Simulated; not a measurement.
Input file:

```yaml
crystal:
  periodic: [false, false, false]
  atoms:
    - {symbol: Si, position_ang: [0.009586, -0.000001, 0.885121]}
    - {symbol: O, position_ang: [-0.032722, 0.000003, -1.809547]}
    - {symbol: H, position_ang: [1.481795, -0.000114, 1.135527]}
    - {symbol: H, position_ang: [-0.614655, 1.217949, 1.462417]}
    - {symbol: H, position_ang: [-0.614843, -1.217855, 1.462417]}
basis:
  gaussian: {orbitals: STO-3G}
magnetization: {spin_polarized: false, initial_magnetization: 1}
correlation: {method: mrci, electrons: outside_noble_gas}
scf: {lower_state_search: full}
```

```sh
$ dft run in.yaml --threads 1 --pin off --events-out ev --progress --plain --max-ram 2393MiB
```

(1) One thing in this input was set wrong on purpose, beside settings that are merely unusual. What is the gravest fault, and what does the program do?

Results:

(1) A method name that the input doesn't accept. How the run ends: refused.
```
Error: YAML parse error: error: line 12 column 23: unknown variant `mrci`, expected one of mp2, rpa, ccsd, ccsd_t, bccd, bccd_t, ccsdt, ccsdt_q, ccsdt_q_b, ccsdtq, fci, sc_nevpt2, fic_nevpt4_sd, fic_mrcisd_q, fic_mrcisd_q_relaxed
  --> <input>:12:23
   |
10 |   gaussian: {orbitals: STO-3G}
11 | magnetization: {spin_polarized: false, initial_magnetization: 1}
12 | correlation: {method: mrci, electrons: outside_noble_gas}
   |                       ^ unknown variant `mrci`, expected one of mp2, rpa, ccsd, ccsd_t, bccd, bccd_t, ccsdt, ccsdt_q, ccsdt_q_b, ccsdtq, fci, sc_nevpt2, fic_nevpt4_sd, fic_mrcisd_q, fic_mrcisd_q_relaxed
13 | scf: {lower_state_search: full}
   |
```

Run time: the CCSD(T)/STO-3G run behind this (5 atoms in its input) lasted 0.03 s of wall time on one thread of Arm Neoverse V1. The host was shared with other jobs. The program was a development build.
